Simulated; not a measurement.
**SiH3 (silyl radical): levels of theory compared**

Aim: a comparison of 6 runs (UB3LYP/3-21G, UHSE06/3-21G, UB2PLYP/6-31G*, UBCCD(T)/3-21G, UCCSDT/3-21G, FCI/6-31G*) of SiH3 (silyl radical). 

Program for the calculation: unnamed code.

53 further runs of the same task are left out: 53 set aside as unsound or not needed.

## (1) The system as given

SiH3 has 4 atoms, charge 0, and is taken as a doublet. SMILES: `[SiH3]`. The H2–Si1 distance was set to 1.858 Å, away from the relaxed value.

Bond lengths: Si1–H3 1.486 Å, Si1–H4 1.486 Å. Angles: H3–Si1–H4 111.2°. A long bond or contact: Si1–H2 1.858 Å.

## (2) A single-point energy at UB3LYP/3-21G (run 1)

File input.yaml:

```yaml
crystal:
  periodic: [false, false, false]
  atoms:
    - symbol: Si
      position_ang: [0.227429, -0.199971, -0.486052]
    - symbol: H
      position_ang: [0.559150, 0.665300, 1.123900]
    - symbol: H
      position_ang: [-0.290391, -1.574721, -0.261892]
    - symbol: H
      position_ang: [-0.695241, 0.590179, -1.342012]
basis:
  gaussian:
    orbitals: 3-21G.json
magnetization:
  spin_polarized: true
  initial_magnetization: 1
hamiltonian:
  xc: {name: B3LYP}
accuracy: high
```

The basis set 3-21G is read from a file made from the Basis Set Exchange's data (not shown).

Started as:

```sh
$ dft run input.yaml --threads 1 --pin off --max-ram 3480MiB --events-out events.jsonl --progress --plain --runs-dir runs
```

Output:

```text
Warning: RAYON_NUM_THREADS=1 ignored (pool sized by the plan → 1); use --threads N
Functional definition: B3LYP
  name "B3LYP"
  parameter a0 = 0.2
  parameter ax = 0.72
  parameter ac = 0.81
  exchange = (1 - a0 - ax)*slater_x + ax*b88_x + a0*exact_x
  correlation = (1 - ac)*vwn_rpa_c + ac*lyp_c
376 factors; integrals over basis functions are off by at most 2.8e-9 eV
mean field evaluation 1: about -7882.4511 eV, gradient 3.2e0 eV
mean field evaluation 2: about -7882.5493 eV, gradient 6.7e-1 eV
mean field evaluation 4: about -7882.5453 eV, gradient 2.0e-1 eV
mean field evaluation 8: about -7882.5462 eV, gradient 5.8e-3 eV
mean field evaluation 16: about -7882.5462 eV, gradient 4.7e-7 eV
mean field -7882.54622826 eV, -289.6782309068 hartree, gradient 2.1e-8 eV, S^2 0.750811; 0 other end points of the search recorded, 0 dependent functions left out
reference -7882.54625852 eV, -289.6782320190 hartree; 9, 8 occupied and 10, 11 virtual orbitals, 376 factors
Total energy: -7882.54625852 eV, -289.6782320190 hartree
```

Run time: 1.2 s. Hardware: 1 thread of Arm Neoverse V1, shared host; peak memory 0.11 GiB.

## (3) A single-point energy at UHSE06/3-21G (run 2)

File molecule.yaml:

```yaml
crystal:
  periodic: [false, false, false]
  atoms:
    - {symbol: Si, position_ang: [0.227429, -0.199971, -0.486052]}
    - {symbol: H, position_ang: [0.559150, 0.665300, 1.123900]}
    - {symbol: H, position_ang: [-0.290391, -1.574721, -0.261892]}
    - {symbol: H, position_ang: [-0.695241, 0.590179, -1.342012]}
basis:
  gaussian:
    orbitals: 3-21G.json
magnetization:
  spin_polarized: true
  initial_magnetization: 1
hamiltonian:
  xc: hse06
accuracy: high
```

The basis set 3-21G is read from a file made from the Basis Set Exchange's data (not shown).

Started as:

```sh
$ dft run molecule.yaml --threads 1 --pin off --max-ram 3480MiB --events-out events.jsonl --progress --plain --runs-dir runs
```

Output:

```text
Warning: RAYON_NUM_THREADS=1 ignored (pool sized by the plan → 1); use --threads N
Functional definition: HSE06
  name "HSE06"
  parameter a = 0.25
  parameter omega = 0.11/bohr
  exchange = pbe_x - a*pbe_x_sr(omega) + a*exact_x_sr(omega)
  correlation = pbe_c
376 factors; integrals over basis functions are off by at most 2.8e-9 eV
66 factors; integrals over basis functions are off by at most 2.2e-9 eV
mean field evaluation 1: about -7878.1788 eV, gradient 2.6e0 eV
mean field evaluation 2: about -7878.2570 eV, gradient 6.3e-1 eV
mean field evaluation 4: about -7878.2630 eV, gradient 1.3e-1 eV
mean field evaluation 8: about -7878.2574 eV, gradient 4.8e-3 eV
mean field evaluation 16: about -7878.2574 eV, gradient 4.9e-7 eV
mean field -7878.25741613 eV, -289.5206199679 hartree, gradient 2.6e-8 eV, S^2 0.751723; 0 other end points of the search recorded, 0 dependent functions left out
reference -7878.25741870 eV, -289.5206200626 hartree; 9, 8 occupied and 10, 11 virtual orbitals, 376 factors
Total energy: -7878.25741870 eV, -289.5206200626 hartree
```

It took 1.5 s on 1 thread of Arm Neoverse V1, shared host; peak memory 0.11 GiB.

Runs 3 to 4 aren't shown in full; the table further down has their settings and results.

## (4) A single-point energy at UCCSDT/3-21G (run 5)

File in.yaml:

```yaml
basis:
  gaussian: {orbitals: 3-21G.json}
crystal:
  periodic: [false, false, false]
  atoms:
    - {symbol: Si, position_ang: [0.227429, -0.199971, -0.486052]}
    - {symbol: H, position_ang: [0.559150, 0.665300, 1.123900]}
    - {symbol: H, position_ang: [-0.290391, -1.574721, -0.261892]}
    - {symbol: H, position_ang: [-0.695241, 0.590179, -1.342012]}
magnetization: {spin_polarized: true, initial_magnetization: 1}
correlation: {method: ccsdt, frozen_orbitals: {H: 0, Si: 5}}
accuracy: high
scf: {omitted_lower_state_checks: [cluster_reference, increment]}
```

The basis set 3-21G is read from a file made from the Basis Set Exchange's data (not shown).

Started as:

```sh
$ dft run in.yaml --threads 1 --pin off --max-ram 3480MiB --events-out events.jsonl --progress --plain --runs-dir runs
```

Output:

```text
Warning: RAYON_NUM_THREADS=1 ignored (pool sized by the plan → 1); use --threads N
[... 11 lines left out ...]
5 core orbitals not correlated: weight in the atoms' cores, before any rotation towards them, 1.000 or more for the frozen orbitals, at most 0.000 for the correlated occupied ones
[... 26 lines left out ...]
Total energy: -7867.62523678 eV, -289.1298945838 hartree
Checks for a lower state left out: cluster_reference, increment
```

Wall time 0.58 s (1 thread of Arm Neoverse V1, shared host).

## (5) A single-point energy at FCI/6-31G(d) (spherical functions) (run 6)

File input.yaml:

```yaml
crystal:
  periodic: [false, false, false]
  atoms:
    - {symbol: Si, position_ang: [0.227429, -0.199971, -0.486052]}
    - {symbol: H, position_ang: [0.559150, 0.665300, 1.123900]}
    - {symbol: H, position_ang: [-0.290391, -1.574721, -0.261892]}
    - {symbol: H, position_ang: [-0.695241, 0.590179, -1.342012]}
basis:
  gaussian: {orbitals: 6-31G_st_-spherical.json}
total_charge: 0
magnetization: {spin_polarized: true, initial_magnetization: 1}
correlation: {method: fci, frozen_orbitals: {H: 0, Si: 5}}
accuracy: high
```

The basis set 6-31G* is read from a file made from the Basis Set Exchange's data (not shown).

Started as:

```sh
$ dft run input.yaml --threads 1 --pin off --max-ram 3480MiB --events-out events.jsonl --progress --plain --runs-dir runs
```

Output:

```text
Warning: RAYON_NUM_THREADS=1 ignored (pool sized by the plan → 1); use --threads N
Functional definition: HF
  name "HF"
  exchange = exact_x
  correlation = 0
452 factors; integrals over basis functions are off by at most 3.5e-9 eV
mean field evaluation 1: about -7906.2916 eV, gradient 6.3e0 eV
mean field evaluation 2: about -7906.3255 eV, gradient 6.4e0 eV
mean field evaluation 4: about -7906.8749 eV, gradient 5.2e-1 eV
mean field evaluation 8: about -7906.8835 eV, gradient 5.5e-3 eV
mean field -7906.88348172 eV, -290.5726084750 hartree, gradient 4.0e-8 eV, S^2 0.753456; 0 other end points of the search recorded, 0 dependent functions left out
mean field evaluation 16: about -7906.8497 eV, gradient 1.5e-1 eV
5 core orbitals not correlated: weight in the atoms' cores, before any rotation towards them, 1.000 or more for the frozen orbitals, at most 0.000 for the correlated occupied ones
reference -7906.84973952 eV, -290.5713684721 hartree; 4, 3 occupied and 15, 16 virtual orbitals, 452 factors
state -7909.58169265 eV, -290.6717658979 hartree
Total energy: -7909.58169265 eV, -290.6717658979 hartree
```

Wall time 28 s (1 thread of Arm Neoverse V1, shared host); peak memory 0.47 GiB.

## (6) Overview of the runs

| run | level | frozen core orbitals | energy (Eh) | ⟨S²⟩ | wall time |
| --- | --- | --- | --- | --- | --- |
| 1 | UB3LYP/3-21G | – | -289.678232 | 0.751 | 1.2 s |
| 2 | UHSE06/3-21G | – | -289.520620 | 0.752 | 1.5 s |
| 3 | UB2PLYP/6-31G* (spherical functions) | 5 | -291.034227 | 0.752 | 1.9 s |
| 4 | UBCCD(T)/3-21G | 5 | -289.129452 | 0.757 | 0.28 s |
| 5 | UCCSDT/3-21G | 5 | -289.129895 | 0.757 | 0.58 s |
| 6 | FCI/6-31G* (spherical functions) | 5 | -290.671766 | – | 28 s |

## (7) Summary of results

| quantity | value |
| --- | --- |
| run 6: total energy | -290.67177 Eh |
| run 6: correlation energy (5 core orbitals frozen) | -100.4 mEh |

In words: Totals of different functionals can't be ranked against each other. All runs together took 33 s, the longest 28 s.
